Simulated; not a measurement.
A run for the program: R-wB97X-V/def2-TZVPPD on H2O (SMILES O). Files ending in .json are basis or fitting sets from the Basis Set Exchange.

Input:
```yaml
crystal:
  periodic: [false, false, false]
  atoms:
    - {symbol: O, position_ang: [0.09649005, -0.38124144, 0.07613971]}
    - {symbol: H, position_ang: [0.78542324, -0.95395377, -0.27665189]}
    - {symbol: H, position_ang: [0.56608962, 0.32634946, 0.53390192]}
basis:
  gaussian:
    orbitals: def2-TZVPPD.json
hamiltonian:
  xc: {name: wB97X-V}
scf: {lower_state_search: off}
```

It printed:

```
WARN dft: RAYON_NUM_THREADS=2 ignored (pool sized by the plan → 2); use --threads N
Functional definition: wB97X-V
these checks for a lower state are left out or cut short: stability, starts, cluster_reference, orbital_swaps, neighbouring_geometries, increment
integrals: 0.01 GiB planned
302 factors; their error is unknown
integrals: 0.04 GiB planned
104 factors; integrals over basis functions are off by at most 2.9e-5 eV
mean field: 0.16 GiB planned
mean field evaluation 1: about -2076.8925 eV, gradient 4.4e1 eV
mean field evaluation 2: about -2076.3800 eV, gradient 4.9e1 eV
mean field evaluation 4: about -2079.9551 eV, gradient 2.8e-1 eV
mean field evaluation 8: about -2079.9590 eV, gradient 2.2e-2 eV
mean field -2079.95899295 eV, -76.4370831442 hartree, gradient 7.5e-6 eV, S^2 0.000000; 0 other end points of the search recorded, 0 dependent functions left out
reference -2079.95899104 eV, -76.4370830737 hartree; 5, 5 occupied and 69, 69 virtual orbitals, 302 factors
Total energy: -2079.95899104 eV, -76.4370830737 hartree
Checks for a lower state left out: stability, starts, cluster_reference, orbital_swaps, neighbouring_geometries, increment
```

Self-consistency was reached.

Cost: roughly 0.3 core-seconds.
